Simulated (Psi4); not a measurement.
**UB3LYP/6-31G(d) (spherical functions) run of SiH3O2 (SMILES [O][SiH2]O)**

Aim: the vertical ionisation energy of SiH3O2 at UB3LYP/6-31G* (spherical functions), from 2 runs. 

The results are computed with Psi4 1.11.

### 1 The system as given

SiH3O2 has 6 atoms, charge 0, and is taken as a doublet. As SMILES, `[O][SiH2]O`. The coordinates come from a PBE0-D4/def2-TZVP relaxation. This is one conformer, not always the lowest.

Bond lengths: O1–Si2 1.647 Å, Si2–O3 1.632 Å, Si2–H4 1.494 Å, Si2–H5 1.479 Å, O3–H6 0.959 Å. Angles: O1–Si2–O3 117.2°, O1–Si2–H4 98.3°, O1–Si2–H5 110.2°, O3–Si2–H4 112.7°, O3–Si2–H5 105.0°, Si2–O3–H6 119.0°, H4–Si2–H5 113.8°.

### 2 Energy and forces at UB3LYP/6-31G(d) (spherical functions)

Contents of input.json:

```json
{
  "schema_name": "qcschema_input",
  "schema_version": 1,
  "molecule": {
    "schema_name": "qcschema_molecule",
    "schema_version": 2,
    "symbols": ["O", "Si", "O", "H", "H", "H"],
    "geometry": [-3.15943311, -0.92653272, 0.21013755, -0.38833872, 0.30311207, -0.49775386, 1.7946729, 0.20824782, 1.67902166, 0.22109796, -1.32337521, -2.72441815, -0.66801819, 3.01260139, -1.12249732, 2.2797656, -1.3951848, 2.36801581],
    "molecular_charge": 0,
    "molecular_multiplicity": 2,
    "fix_symmetry": "c1",
    "fix_com": true,
    "fix_orientation": true
  },
  "driver": "gradient",
  "model": {
    "method": "b3lyp",
    "basis": "6-31G*"
  },
  "keywords": {
    "reference": "uks",
    "puream": true,
    "e_convergence": 1e-09,
    "d_convergence": 1e-08,
    "scf_type": "pk",
    "dft_radial_points": 99,
    "dft_spherical_points": 590,
    "maxiter": 200
  }
}
```

On the command line:

```sh
$ psi4 --qcschema input.json -n 1 --memory 1600MB
```

stdout (excerpt; [...] marks lines left out):

```text
[...]
  Running in c1 symmetry.
[...]
  Nuclear repulsion =  110.735256139634899
[...]
  Multiplicity = 2
[...]
  Nalpha       = 17
  Nbeta        = 16
[...]
    Number of basis functions: 52
[...]
   @UKS iter   1:  -441.35682077129235   -2.48534e-01   1.73217e-02 ADIIS/DIIS
[...]
   @UKS iter  18:  -441.72729625819591   -4.09273e-12   5.76924e-09 DIIS
[...]
   @S^2 Observed:                7.537799274E-01
[...]
    Orbital Energies [Eh]
    ---------------------
    Alpha Occupied:
       1A    -66.164008     2A    -19.194574     3A    -19.159049
       4A     -5.320272     5A     -3.679276     6A     -3.678679
       7A     -3.677427     8A     -1.024247     9A     -0.985952
      10A     -0.580038    11A     -0.484031    12A     -0.431030
      13A     -0.407384    14A     -0.387862    15A     -0.351650
      16A     -0.335528    17A     -0.326739
    Alpha Virtual:
      18A      0.029429    19A      0.048913    20A      0.107641
      21A      0.125222    22A      0.139204    23A      0.181807
      24A      0.218255    25A      0.312750    26A      0.351156
[...]
  @UKS Final Energy:  -441.72729625819591
   => Energetics <=
    Nuclear Repulsion Energy =            110.7352561396348989
    One-Electron Energy =                -830.4261981716658738
    Two-Electron Energy =                 309.6654046269237597
    DFT Exchange-Correlation Energy =     -31.7017588530886627
    Empirical Dispersion Energy =           0.0000000000000000
    VV10 Nonlocal Energy =                  0.0000000000000000
    Total Energy =                       -441.7272962581959064
[...]
 Multipole Moments:
 ------------------------------------------------------------------------------------
     Multipole            Electronic (a.u.)      Nuclear  (a.u.)        Total (a.u.)
 ------------------------------------------------------------------------------------
 L = 1.  Multiply by 2.5417464519 to convert [e a0] to [Debye]
 Dipole X            :         15.1154521          -14.5219784            0.5934737
 Dipole Y            :          0.9198478           -1.2086688           -0.2888211
 Dipole Z            :         -6.7264373            6.6658200           -0.0606173
 Magnitude           :                                                    0.6627994
[...]
  -Total Gradient:
     Atom            X                  Y                   Z
    ------   -----------------  -----------------  -----------------
       1        0.009488032426     0.004396233826    -0.001937403151
       2        0.000401523501    -0.003593631026     0.008519476575
       3       -0.007122371428    -0.008110996493    -0.005801515633
       4        0.000027516626     0.000016748742     0.001442588379
       5       -0.000639278423    -0.000411539460     0.000776375544
       6       -0.002147736484     0.007726217597    -0.003002054004
[...]
```

The result, in JSON:

```text
{
 "driver": "gradient",
 "model": {
  "method": "b3lyp",
  "basis": "6-31G*"
 },
 "success": true,
 "return_result": [0.009488032426235748, 0.004396233826471294, -0.0019374031507289544, 0.0004015235013409557, -0.0035936310263382128, 0.008519476574727673, -0.007122371427636262, -0.008110996493098016, -0.005801515633109551, 2.751662579516395e-05, 1.6748742047295595e-05, 0.0014425883786331056, -0.0006392784231969307, -0.0004115394604219669, 0.0007763755439800547, -0.0021477364837511476, 0.00772621759679068, -0.0030020540036950066],
 "properties": {
  "calcinfo_nbasis": 52,
  "calcinfo_nmo": 52,
  "calcinfo_nalpha": 17,
  "calcinfo_nbeta": 16,
  "calcinfo_natom": 6,
  "nuclear_repulsion_energy": 110.7352561396349,
  "return_energy": -441.7272962581959,
  "return_gradient": [0.009488032426235748, 0.004396233826471294, -0.0019374031507289544, 0.0004015235013409557, -0.0035936310263382128, 0.008519476574727673, -0.007122371427636262, -0.008110996493098016, -0.005801515633109551, 2.751662579516395e-05, 1.6748742047295595e-05, 0.0014425883786331056, -0.0006392784231969307, -0.0004115394604219669, 0.0007763755439800547, -0.0021477364837511476, 0.00772621759679068, -0.0030020540036950066],
  "scf_one_electron_energy": -830.4261981716659,
  "scf_two_electron_energy": 309.66540462692376,
  "scf_xc_energy": -31.701758853088663,
  "scf_dipole_moment": [0.593473681588339, -0.288821066489526, -0.06061730628557083],
  "scf_total_energy": -441.7272962581959,
  "scf_total_gradient": [0.009488032426235748, 0.004396233826471294, -0.0019374031507289544, 0.0004015235013409557, -0.0035936310263382128, 0.008519476574727673, -0.007122371427636262, -0.008110996493098016, -0.005801515633109551, 2.751662579516395e-05, 1.6748742047295595e-05, 0.0014425883786331056, -0.0006392784231969307, -0.0004115394604219669, 0.0007763755439800547, -0.0021477364837511476, 0.00772621759679068, -0.0030020540036950066],
  "scf_iterations": 18
 }
}
```

Run time: 22 s. Hardware: 1 thread of Intel Xeon Platinum 8375C at 2.90GHz (Ice Lake), shared host; peak memory 0.69 GiB.

### 3 The singlet cation

Contents of h3o2si.py:

```python
import psi4

psi4.set_memory(1600000000)
psi4.set_num_threads(1)
psi4.set_output_file('output.dat', False)

m = psi4.geometry("""
1 1
O     -1.671900    -0.490300     0.111200
Si    -0.205500     0.160400    -0.263400
O      0.949700     0.110200     0.888500
H      0.117000    -0.700300    -1.441700
H     -0.353500     1.594200    -0.594000
H      1.206400    -0.738300     1.253100
units angstrom
symmetry c1
no_reorient
no_com
""")

psi4.set_options({
    'basis': '6-31G*',
    'reference': 'rks',
    'puream': True,
    'e_convergence': 1e-09,
    'd_convergence': 1e-08,
    'scf_type': 'pk',
    'dft_radial_points': 99,
    'dft_spherical_points': 590,
})

e_tot, wfn = psi4.gradient("b3lyp", return_wfn=True)
psi4.oeprop(wfn, "QUADRUPOLE", "MULLIKEN_CHARGES", "MAYER_INDICES")
print('gradient / Eh bohr^-1')
print(e_tot.np.round(6))
print(f'energy = {wfn.energy():.10f} Eh')
for k, v in sorted(psi4.core.scalar_variables().items()):
    print(f'{k:45s} {v:18.10f}')
```

On the command line:

```sh
$ python h3o2si.py
```

output.dat (excerpt; [...] marks lines left out):

```text
[...]
  Running in c1 symmetry.
[...]
  Nuclear repulsion =  110.735256126197996
[...]
  Multiplicity = 1
[...]
  Nalpha       = 16
  Nbeta        = 16
[...]
    Number of basis functions: 52
[...]
   @RKS iter   1:  -440.98066482925458    1.27622e-01   1.53330e-02 ADIIS/DIIS
[...]
   @RKS iter  18:  -441.27672243277743   -1.47793e-12   6.23491e-09 DIIS
[...]
  @RKS Final Energy:  -441.27672243277743
   => Energetics <=
    Nuclear Repulsion Energy =            110.7352561261979957
    One-Electron Energy =                -821.1267798176279484
    Two-Electron Energy =                 300.4732272370566193
    DFT Exchange-Correlation Energy =     -31.3584259784041066
    Empirical Dispersion Energy =           0.0000000000000000
    VV10 Nonlocal Energy =                  0.0000000000000000
    Total Energy =                       -441.2767224327774329
[...]
  -Total Gradient:
     Atom            X                  Y                   Z
    ------   -----------------  -----------------  -----------------
       1       -0.003819872227     0.001928777437     0.019725594252
       2       -0.000837042187    -0.013068406607    -0.049192654179
       3        0.000856168474    -0.004120644254     0.027446136351
       4        0.004387528514     0.013389805909     0.012166916340
       5        0.007337444101    -0.010820169331     0.007977143363
       6       -0.007915480656     0.012715062528    -0.018125124042
[...]
 Multipole Moments:
 ------------------------------------------------------------------------------------
     Multipole            Electronic (a.u.)      Nuclear  (a.u.)        Total (a.u.)
 ------------------------------------------------------------------------------------
 L = 1.  Multiply by 2.5417464519 to convert [e a0] to [Debye]
 Dipole X            :         14.6129154          -14.5219784            0.0909370
 Dipole Y            :          0.9694315           -1.2086688           -0.2392373
 Dipole Z            :         -7.2751508            6.6658199           -0.6093309
 Magnitude           :                                                    0.6608995
 L = 2.  Multiply by 1.3450342976 to convert [e a0^2] to [Debye ang]
 Quadrupole XX       :       -129.1166050          113.4267084          -15.6898966
 Quadrupole XY       :        -21.8608436           19.2747344           -2.5861091
[...]
```

The script printed:

```text
gradient / Eh bohr^-1
[[-0.00382   0.001929  0.019726]
 [-0.000837 -0.013068 -0.049193]
 [ 0.000856 -0.004121  0.027446]
 [ 0.004388  0.01339   0.012167]
 [ 0.007337 -0.01082   0.007977]
 [-0.007915  0.012715 -0.018125]]
energy = -441.2767224328 Eh
CURRENT ENERGY                                   -441.2767224328
CURRENT REFERENCE ENERGY                         -441.2767224328
DD SOLVATION ENERGY                                 0.0000000000
DFT FUNCTIONAL TOTAL ENERGY                      -441.2767224328
DFT TOTAL ENERGY                                 -441.2767224328
DFT VV10 ENERGY                                     0.0000000000
DFT XC ENERGY                                     -31.3584259784
GRID ELECTRONS ALPHA                               16.0000000189
GRID ELECTRONS BETA                                16.0000000189
GRID ELECTRONS TOTAL                               32.0000000378
NUCLEAR REPULSION ENERGY                          110.7352561262
ONE-ELECTRON ENERGY                              -821.1267798176
PCM POLARIZATION ENERGY                             0.0000000000
PE ENERGY                                           0.0000000000
SCF ITERATION ENERGY                             -441.2767224328
SCF ITERATIONS                                     18.0000000000
SCF TOTAL ENERGY                                 -441.2767224328
TWO-ELECTRON ENERGY                               300.4732272371
XC GRID RADIAL POINTS                              99.0000000000
XC GRID SPHERICAL POINTS                          590.0000000000
XC GRID TOTAL POINTS                           335835.0000000000
```

Run time: 14 s. Hardware: 1 thread of Intel Xeon Platinum 8375C at 2.90GHz (Ice Lake), shared host; peak memory 0.7 GiB.

### 4 What came out

At UB3LYP/6-31G* (spherical functions):

| quantity | value |
| --- | --- |
| doublet SiH3O2: total energy | -441.72730 Eh |
| doublet SiH3O2: dipole moment | 1.68 D |
| doublet SiH3O2: HOMO energy (highest over α and β) | -8.52 eV |
| doublet SiH3O2: LUMO energy (lowest over α and β) | -4.83 eV |
| doublet SiH3O2: ⟨S²⟩ | 0.754 |
| doublet SiH3O2: largest force on an atom | 0.630 eV/Å |
| singlet cation: total energy | -441.27672 Eh |
| singlet cation: HOMO energy | -16.21 eV |
| singlet cation: LUMO energy | -14.60 eV |
| singlet cation: HOMO–LUMO gap | 1.60 eV |
| singlet cation: largest force on an atom | 2.618 eV/Å |
| vertical ionisation energy (to the singlet cation) | 12.261 eV |

Removing an electron at fixed nuclei costs 12.26 eV (283 kcal/mol). The largest force (doublet SiH3O2) is 0.63 eV/Å: the shape isn't a stationary point for this species at this level. Only the singlet of the ionised species was computed; a triplet could lie lower.
